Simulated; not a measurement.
in.yaml

```yaml
crystal:
  periodic: [false, false, false]
  atoms:
    - {symbol: Al, position_ang: [0.000000, 0.000000, 0.000000]}
    - {symbol: N, position_ang: [0.000000, 0.000000, 4.930000]}
basis:
  gaussian: {orbitals: "6-31G*"}
magnetization: {spin_polarized: false, initial_magnetization: 2}
correlation: {active_space: {window: {electrons: 4, orbitals: 4}, states: [{multiplicity: 3, irrep: 12, weights: [1]}]}}
```

```sh
$ dft run in.yaml --threads 1 --pin off --events-out ev --progress --plain --max-ram 2393MiB
```

(1) What does the program do with this input?

Results:

(1) Stopped by an error. The input was made wrong on purpose (irrep not in the group), so the run isn't a sound calculation of what was asked.
```
484 factors; integrals over basis functions are off by at most 6.4e-8 eV
mean field evaluation 1: about -8054.5456 eV, gradient 1.8e1 eV
mean field evaluation 2: about -8054.5459 eV, gradient 1.8e1 eV
mean field evaluation 4: about -8054.5335 eV, gradient 1.8e1 eV
mean field evaluation 8: about -8056.6128 eV, gradient 3.5e-1 eV
mean field evaluation 16: about -8049.6513 eV, gradient 3.6e1 eV
mean field evaluation 32: about -8057.2274 eV, gradient 7.5e-1 eV
mean field evaluation 64: about -8057.2091 eV, gradient 5.3e-1 eV
mean field evaluation 96: about -8057.2398 eV, gradient 1.5e-6 eV
mean field evaluation 128: about -8057.2119 eV, gradient 1.4e0 eV
mean field evaluation 160: about -8057.2346 eV, gradient 3.8e-2 eV
mean field evaluation 192: about -8057.2311 eV, gradient 4.6e-4 eV
mean field evaluation 224: about -8057.2049 eV, gradient 8.2e-2 eV
mean field evaluation 256: about -8057.2126 eV, gradient 1.3e-1 eV
mean field evaluation 288: about -8057.2398 eV, gradient 9.3e-3 eV
mean field evaluation 320: about -8055.4936 eV, gradient 2.1e1 eV
mean field evaluation 352: about -8057.2208 eV, gradient 8.8e-1 eV
mean field evaluation 384: about -8057.2398 eV, gradient 1.6e-2 eV
mean field evaluation 416: about -8057.2314 eV, gradient 2.0e-2 eV
mean field evaluation 448: about -8057.2177 eV, gradient 1.5e-6 eV
mean field evaluation 480: about -8057.1993 eV, gradient 3.7e-1 eV
mean field evaluation 512: about -8057.2177 eV, gradient 2.9e-3 eV
mean field evaluation 544: about -8055.0709 eV, gradient 1.3e1 eV
mean field -8057.23981413 eV, -296.0981017758 hartree, gradient 5.1e-6 eV, S^2 2.000000; 31 other end points of the search recorded, 0 dependent functions left out
reference -8057.23981413 eV, -296.0981017758 hartree; 11, 9 occupied and 23, 25 virtual orbitals, 484 factors
Error: the irrep 12 is not accepted for these orbitals, which take A1, B1, B2, A2, or 1 to 4
```

Run time: the calculation behind this (2 atoms in its input) lasted 2.1 s of wall time on one thread of Arm Neoverse V1. The host was shared with other jobs. The program was a development build.
